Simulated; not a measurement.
Cl4Si, triplet, at the geometry of the source list (a higher spin typed on purpose: for a closed-shell molecule this is an excited state). Base run: MP2/def2-SVP.

Here is a job for the program.
Input:
```yaml
crystal:
  periodic: [false, false, false]
  atoms:
    - {symbol: Cl, position_ang: [-1.18100000, -1.20450000, -1.10200000]}
    - {symbol: Si, position_ang: [0.00000000, 0.00000000, 0.00000000]}
    - {symbol: Cl, position_ang: [-0.78700000, 1.85430000, 0.04460000]}
    - {symbol: Cl, position_ang: [0.12880000, -0.72030000, 1.87740000]}
    - {symbol: Cl, position_ang: [1.83920000, 0.07050000, -0.82000000]}
basis:
  gaussian:
    orbitals: def2-SVP
magnetization: {spin_polarized: true, initial_magnetization: 2}
correlation: {method: mp2}
```

The base run was repeated with changes; each row names its change, and settings that it needs were set with it.

```json
[
 {"change": "base", "ΔE vs base (kcal/mol)": "0.000", "MP2 correlation (Eh)": "-0.60410", "basis functions": "90", "core-seconds (rough)": "60", "outcome": "converged"},
 {"change": "method = ccsd", "ΔE vs base (kcal/mol)": "-", "MP2 correlation (Eh)": "-", "basis functions": "-", "core-seconds (rough)": "-", "outcome": "cut at the time limit"},
 {"change": "method = bccd_t", "ΔE vs base (kcal/mol)": "-", "MP2 correlation (Eh)": "-", "basis functions": "-", "core-seconds (rough)": "-", "outcome": "cut at the time limit"},
 {"change": "reference functional = pbe0", "ΔE vs base (kcal/mol)": "-12.41", "MP2 correlation (Eh)": "-", "basis functions": "90", "core-seconds (rough)": "40", "outcome": "converged"},
 {"change": "electrons = outside_noble_gas", "ΔE vs base (kcal/mol)": "0.000", "MP2 correlation (Eh)": "-0.60410", "basis functions": "90", "core-seconds (rough)": "60", "outcome": "converged"},
 {"change": "method = ccsd_t", "ΔE vs base (kcal/mol)": "-", "MP2 correlation (Eh)": "-", "basis functions": "-", "core-seconds (rough)": "-", "outcome": "cut at the time limit"},
 {"change": "accuracy = high", "ΔE vs base (kcal/mol)": "-0.009", "MP2 correlation (Eh)": "-0.60410", "basis functions": "90", "core-seconds (rough)": "90", "outcome": "converged"},
 {"change": "fitting = cc-pVTZ-JKFIT (mean field), cc-pVTZ-RIFIT (correlation)", "ΔE vs base (kcal/mol)": "0.070", "MP2 correlation (Eh)": "-0.60402", "basis functions": "90", "core-seconds (rough)": "60", "outcome": "converged"},
 {"change": "lower_state_search = off", "ΔE vs base (kcal/mol)": "0.001", "MP2 correlation (Eh)": "-0.60410", "basis functions": "90", "core-seconds (rough)": "5", "outcome": "converged"},
 {"change": "electrons = all", "ΔE vs base (kcal/mol)": "-28.42", "MP2 correlation (Eh)": "-0.64939", "basis functions": "90", "core-seconds (rough)": "80", "outcome": "converged"}
]
```
